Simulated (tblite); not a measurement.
C5H11P.
Numbering: `[CH3:1][P:2]1[CH2:3][CH2:4][CH2:5][CH2:6]1` (hydrogens: H7, H8, H9 on C1; H10, H11 on C3; H12, H13 on C4; H14, H15 on C5; H16, H17 on C6)

Cartesian coordinates in Å at the GFN2-xTB level; atoms count from 1:
```xyz
17
C5H11P angstrom
C      2.174   -0.166   -0.210
P      0.908   -0.030    1.140
C     -0.308   -1.301    0.503
C     -1.177   -0.617   -0.546
C     -1.460    0.781   -0.009
C     -0.118    1.370    0.422
H      1.714   -0.215   -1.196
H      2.835    0.697   -0.160
H      2.768   -1.062   -0.041
H     -0.922   -1.625    1.348
H      0.219   -2.175    0.119
H     -0.640   -0.543   -1.494
H     -2.100   -1.173   -0.722
H     -1.943    1.413   -0.757
H     -2.124    0.705    0.855
H     -0.247    2.156    1.168
H      0.415    1.798   -0.429
```

Level: GFN2-xTB in tblite, geometry and Hessian alike; calculated harmonic values, unscaled, isolated species. Errors from tens to a few hundred cm⁻¹ against measured bands are possible. One conformer, not necessarily the lowest.

Harmonic wavenumbers (cm⁻¹): 100.0, 187.4, 221.1, 285.6, 290.4, 449.2, 508.6, 672.3, 692.1, 726.2, 773.0, 816.8, 869.3, 885.9, 909.9, 943.6, 989.7, 1018.0, 1055.2, 1098.8, 1122.1, 1187.3, 1205.9, 1250.9, 1258.7, 1310.2, 1315.3, 1328.6, 1442.4, 1452.9, 1460.2, 1463.8, 1486.3, 1498.1, 2952.1, 2953.0, 2964.8, 2975.7, 2978.3, 2978.9, 2985.0, 2987.3, 2996.8, 3009.8, 3013.7.

A = 4336, B = 2504, C = 2126 MHz; mass 102.060 u (most abundant isotopes); point group C1, symmetry number 1.

Question: Zero-point energy?

Answer: Half the sum of the wavenumbers: 32536 cm⁻¹ = 389.21 kJ/mol.

Question: Give the ideal-gas entropy at 500 K and 1 bar in the rigid-rotor, harmonic-oscillator model (classical rotation).

Answer: Translation 177.29, rotation 119.56, vibration 124.09: S = 420.9 J/(mol K).

Question: And Cp and H(500 K) − H(0)?

Answer: Cp = 192.46 J/(mol K), of which vibrations give 159.20 (their classical limit is 45 R = 374.2); H(500 K) − H(0) = 52.76 kJ/mol without the zero-point energy, 36.13 from vibrations.

Question: Blend soft modes into free rotors: weight 1/[1 + (100 cm⁻¹/ν̃)⁴] for the oscillator and the rest for a rotor with moment μB/(μ + B), μ = h/(8π²ν), B = 10⁻⁴⁴ kg m². What vibrational entropy results?

Answer: 121.58 J/(mol K) in place of 124.09, which changes −T·S at 500 K by +1.26 kJ/mol.

Question: How do the functions run with temperature in this model?

Answer: 
```tsv
T (K)	S (J/(mol K))	Cp (J/(mol K))	H − H(0) (kJ/mol)	G − H(0) (kJ/mol)	ln q(vib)
100	254.5	54.4	4.10	-21.35	0.42
200	301.0	83.8	10.97	-49.23	1.57
300	341.8	120.6	21.14	-81.38	2.97
800	528.2	263.4	122.07	-300.51	11.60
1000	590.5	294.7	178.04	-412.50	15.14
```

q(vib) and H(0) count from the zero-point level.

Question: What must be added to the electronic energy to get the Gibbs energy at 500 K and 1 bar?

Answer: ZPE + [H(500 K) − H(0)] − T·S = 389.21 + 52.76 − 210.47 = 231.50 kJ/mol.

Hindered rotation and anharmonicity are outside this model. Other conformers, if any are populated, would add a mixing term that is left out. The structure is chiral; the term R ln 2 for an equal mix with its mirror image is left out.
